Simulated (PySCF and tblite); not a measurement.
The numbers below are computed, except where a source is named.
System: C₃H₆O₂, numbered as in [CH3:1][CH2:2][C:3](=[O:4])[OH:5].

Motion: rotation about the C3–O5 bond (torsion C2–C3–O5–H from -180° to 0°, rising). GFN2-xTB gives an electronic barrier of 13.2 kcal/mol and a reaction energy of 6.3 kcal/mol.

Problem. What does PBE0/pcSseg-1 + D3(BJ) give on B3LYP-D3(BJ)/def2-SVP geometries?

Solution. A barrier of 13.6 kcal/mol, 0.4 above the tight-binding barrier (from unrounded values), a reaction energy of 5.9 kcal/mol and, with GFN2-xTB thermal terms, ΔG‡(298 K) = 12.7 kcal/mol and k = 6450 s⁻¹ (2 equivalent paths).

Problem. And the level of the geometries itself, B3LYP-D3(BJ)/def2-SVP?

Solution. 13.4 kcal/mol.

Programs: tblite and PySCF.

Run time: the calculation behind this (11 atoms in its input) took 79 s on one thread of Intel Xeon Platinum 8581C, with a peak memory of 0.55 GiB. The host was shared, so the time is rough.
